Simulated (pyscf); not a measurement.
H₂B–O–AlH₂ + HCl -> HO–AlH₂ + H₂B–Cl (four-centre exchange; singlet surface; B–O, Cl–H broken, H–O, B–Cl formed). Structures and frequencies: ωB97X-D3(BJ)/def2-SVP in PySCF. MP2 and CC: frozen core, UHF for open shells. ΔMP2 is the change of the MP2 total energy from the triple- to the quadruple-zeta basis. Energies in kJ/mol from the separated reactants.

| level | barrier | reaction energy |
|---|---|---|
| ωB97X-D3(BJ)/def2-TZVP | 63.9 | +45.8 |
| PBE0-D3(BJ)/def2-TZVP | 50.3 | +44.9 |
| M06-2X/def2-TZVP | 62.1 | +49.7 |
| MP2/def2-QZVPP | 59.8 | +43.1 |
| CCSD/def2-TZVPP | ___ | +48.2 |
| CCSD(T)/def2-TZVPP | 70.0 | +46.6 |
| CCSD(T)/def2-TZVPP + ΔMP2(QZVPP) | ___ | ___ |

Q: What belongs in the gaps?

A: 
- CCSD/def2-TZVPP, barrier: 81.6
- CCSD(T)/def2-TZVPP + ΔMP2(QZVPP), barrier: 69.6
- CCSD(T)/def2-TZVPP + ΔMP2(QZVPP), reaction energy: +46.1

Of the functionals in the table, ωB97X-D3(BJ) is closest to CCSD(T)/def2-TZVPP + ΔMP2(QZVPP) in the barrier (5.8 kJ/mol apart) and PBE0-D3(BJ) least close (19.3 kJ/mol); that level has limits of its own. On the product side the descent ends in an adduct with a B–O contact, 66.1 kJ/mol under the separated species and 84.2 kJ/mol under the saddle at ωB97X-D3(BJ)/def2-TZVP. What is counted as broken (B–O) persists as a longer contact in the product adduct; parting that adduct is a step of its own. This is the saddle that the search found; another between the same sides may lie lower. The CCSD(T) − MP2 part came from the unnamed code, without density fitting, on the same reference.
